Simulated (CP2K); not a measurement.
**GFN2-xTB run of Si2H6 (SMILES [SiH3][SiH3])**

What is the energy change on altering one bond length of Si2H6 at GFN2-xTB? 

The results are computed with CP2K 2026.2.

4 further runs of the same task are left out: 2 that didn't finish, 2 set aside as unsound or not needed.

### 1 Starting point

Si2H6: 8 atoms, total charge 0, spin state singlet. SMILES: `[SiH3][SiH3]`. The coordinates come from a PBE0-D4/def2-TZVP relaxation.

Bond lengths: Si1–Si2 2.338 Å, Si1–H3 1.488 Å, Si1–H4 1.488 Å, Si1–H5 1.488 Å, Si2–H6 1.488 Å, Si2–H7 1.488 Å, Si2–H8 1.488 Å. Some angles: Si1–Si2–H6 110.3°, Si1–Si2–H7 110.3°, Si1–Si2–H8 110.3°, Si2–Si1–H3 110.3°, Si2–Si1–H4 110.3°, Si2–Si1–H5 110.3°, H6–Si2–H7 108.7°, H6–Si2–H8 108.7°, H7–Si2–H8 108.7°, H3–Si1–H4 108.7°.

### 2 A single-point energy at GFN2-xTB

molecule.xyz reads:

```xyz
8

Si    -0.340500     0.490200    -1.004900
Si     0.363500    -0.504400     0.991000
H      0.833900     0.948200    -1.794900
H     -1.112900    -0.483900    -1.821900
H     -1.208000     1.664100    -0.717900
H      1.139000     0.468600     1.806300
H      1.228100    -1.680500     0.704000
H     -0.811000    -0.959200     1.782600
```

gas.inp reads:

```
&global
  project_name gas
  run_type ENERGY
  print_level MEDIUM
&end global

&force_eval
  method QS
  &dft
    # Quickstep
    &qs
      method XTB
      eps_default 1.0E-10
      &xtb
        gfn_type TBLITE
        &tblite
          method GFN2
        &end tblite
        check_atomic_charges F
      &end xtb
    &end qs
    &poisson
      periodic NONE
      poisson_solver ANALYTIC
    &end poisson
    &scf
      scf_guess ATOMIC
      eps_scf 1.0E-06
      max_scf 150
      added_mos 4
      &diagonalization
        algorithm STANDARD
      &end diagonalization
      &mixing
        method DIRECT_P_MIXING
        alpha 0.4
      &end mixing
    &end scf
    # extra output
    &print
      &moments
        periodic F
        reference COM
        max_moment 1
      &end moments
      &mo ON
        energies T
        occupation_numbers T
        ndigits 6
        &each
          qs_scf 0
        &end each
        add_last NUMERIC
      &end mo
      &hirshfeld OFF
      &end hirshfeld
    &end print
  &end dft
  &subsys
    # box in angstrom
    &cell
      abc 14.4 15.3 15.6
      periodic NONE
    &end cell
    &topology
      coord_file_name molecule.xyz
      coord_file_format XYZ
      &center_coordinates
      &end center_coordinates
    &end topology
  &end subsys
&end force_eval
```

The run is started by

```bash
$ OMP_NUM_THREADS=1 cp2k.psmp -i gas.inp -o gas.out
```

The log of the run:

```text
CP2K| version string:                                       CP2K version 2026.2
[...]
 GLOBAL| Method name                                                        CP2K
[...]
 GLOBAL| Run type                                                         ENERGY
[...]
                             - Atoms:                                          8
[...]
                             - Spherical basis functions:                     24
[...]
 Number of electrons:                                                         14
[...]
  *** SCF run converged in    11 steps ***
[...]
  Fermi energy:                                                -0.23450796358693
[...]
 TB_DIPOLE| Moment [Debye]         -0.00016086       0.00016728       0.00015798
 TB_DIPOLE| Derivative [a.u.]       0.00000000       0.00000000       0.00000000
[...]
 ENERGY| Total FORCE_EVAL ( QS ) energy [hartree]             -6.497645601098071
[...]
```

Run time: 0.28 s. Hardware: 1 thread of Arm Neoverse V1, shared host.

### 3 The distorted shape

molecule.xyz reads:

```xyz
8

Si    -0.080242     0.138019    -1.091003
Si     0.623758    -0.856581     0.904897
H      1.094158     0.596019    -1.881003
H     -0.852642    -0.836081    -1.908003
H     -1.208000     1.664100    -0.717900
H      1.399258     0.116419     1.720197
H      1.488358    -2.032681     0.617897
H     -0.550742    -1.311381     1.696497
```

mol.inp reads:

```
&GLOBAL
   PROJECT_NAME mol
   RUN_TYPE ENERGY
   PRINT_LEVEL MEDIUM
&END GLOBAL
&FORCE_EVAL
   METHOD QUICKSTEP
   &DFT
      &QS
         METHOD XTB
         EPS_DEFAULT 1.0E-10
         &XTB
            GFN_TYPE TBLITE
            &TBLITE
               METHOD GFN2
            &END TBLITE
            CHECK_ATOMIC_CHARGES F
         &END XTB
      &END QS
      &POISSON
         PERIODIC NONE
         POISSON_SOLVER ANALYTIC
      &END POISSON
      &SCF
         SCF_GUESS ATOMIC
         EPS_SCF 1.0E-06
         MAX_SCF 150
         ADDED_MOS 4
         &DIAGONALIZATION
            ALGORITHM STANDARD
         &END DIAGONALIZATION
         &MIXING
            METHOD DIRECT_P_MIXING
            ALPHA 0.4
         &END MIXING
      &END SCF
      &PRINT
         &MOMENTS
            PERIODIC F
            REFERENCE COM
            MAX_MOMENT 1
         &END MOMENTS
         &MO ON
            ENERGIES T
            OCCUPATION_NUMBERS T
            NDIGITS 6
            &EACH
               QS_SCF 0
            &END EACH
            ADD_LAST NUMERIC
         &END MO
         &HIRSHFELD OFF
         &END HIRSHFELD
      &END PRINT
   &END DFT
   &SUBSYS
      &CELL
         ABC 14.7 15.7 15.6
         PERIODIC NONE
      &END CELL
      &TOPOLOGY
         COORD_FILE_NAME molecule.xyz
         COORD_FILE_FORMAT XYZ
         &CENTER_COORDINATES
         &END CENTER_COORDINATES
      &END TOPOLOGY
   &END SUBSYS
&END FORCE_EVAL
```

The run is started by

```bash
$ OMP_NUM_THREADS=1 cp2k.psmp mol.inp > mol.out
```

The log of the run:

```text
CP2K| version string:                                       CP2K version 2026.2
[...]
 GLOBAL| Method name                                                        CP2K
[...]
 GLOBAL| Run type                                                         ENERGY
[...]
                             - Atoms:                                          8
[...]
                             - Spherical basis functions:                     24
[...]
 Number of electrons:                                                         14
[...]
  *** SCF run converged in    16 steps ***
[...]
  Fermi energy:                                                -0.26592084957920
[...]
 TB_DIPOLE| Moment [Debye]          0.72325608      -0.97922529      -0.22507864
 TB_DIPOLE| Derivative [a.u.]       0.00000000       0.00000000       0.00000000
[...]
 ENERGY| Total FORCE_EVAL ( QS ) energy [hartree]             -6.468253842971526
[...]
```

It took 0.28 s on 1 thread of Arm Neoverse V1, shared host.

### 4 Summary of results

Level: GFN2-xTB.

| quantity | value |
| --- | --- |
| first shape: total energy | -6.49765 Eh |
| first shape: dipole moment (from atomic charges alone) | 0.00 D |
| first shape: HOMO energy | -9.89 eV |
| first shape: LUMO energy | -5.45 eV |
| first shape: HOMO–LUMO gap | 4.44 eV |
| distorted shape: total energy | -6.46825 Eh |
| distorted shape: dipole moment (from atomic charges alone) | 1.24 D |
| distorted shape: HOMO energy | -10.01 eV |
| distorted shape: LUMO energy | -6.32 eV |
| distorted shape: HOMO–LUMO gap | 3.69 eV |
| energy change with the Si1–H5 bond stretched from 1.488 to 1.934 Å | 0.800 eV |

In words: With the Si1–H5 bond stretched from 1.488 to 1.934 Å the energy rises by 0.80 eV (18.4 kcal/mol). The first shape isn't relaxed at this level, so the change isn't measured from a minimum. The dipole (distorted shape) comes from point charges on the atoms alone, without atomic dipoles, so it is partial.
